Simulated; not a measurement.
## How the smallest direct gap on the k points sampled of antifluorite Na2Se moves with the method

No measured value is used here.

| level (code) | value (eV) |
|---|---|
| LDA+SOC | 1.70 |
| BLYP | 2.14 |
| PBE | 2.04 |
| PBE+SOC | … |
| PBEsol+SOC | … |
| RPBE | 2.25 |
| r²SCAN | 2.61 |
| r²SCAN+SOC | 2.50 |
| PBE0 | 3.59 |
| r²SCAN0 | … |
| G0W0@HSE06 | 4.22 ± 0.006 |
| G0W0@r²SCAN | … |

Fill in the missing entries.


- PBE+SOC, value (eV): 1.93
- PBEsol+SOC, value (eV): 1.83
- r²SCAN0, value (eV): 3.91
- G0W0@r²SCAN, value (eV): 4.01 ± 0.001

Computed values are for a static lattice. Levels without +SOC have no spin–orbit coupling; where heavier elements are present it shifts gaps, mostly down, and can invert bands.  A ± on a computed value is a rough bar: the spread of its extrapolation, a floor set from checks against published values, or a statistical error. G0W0@HSE06: GW on a hybrid start was not checked against another program. Values are at the measured cell. Cutoffs and k meshes differ between the levels. The program's density-functional and Hartree–Fock values are scalar-relativistic unless marked +SOC, with PAW data made under PBE.
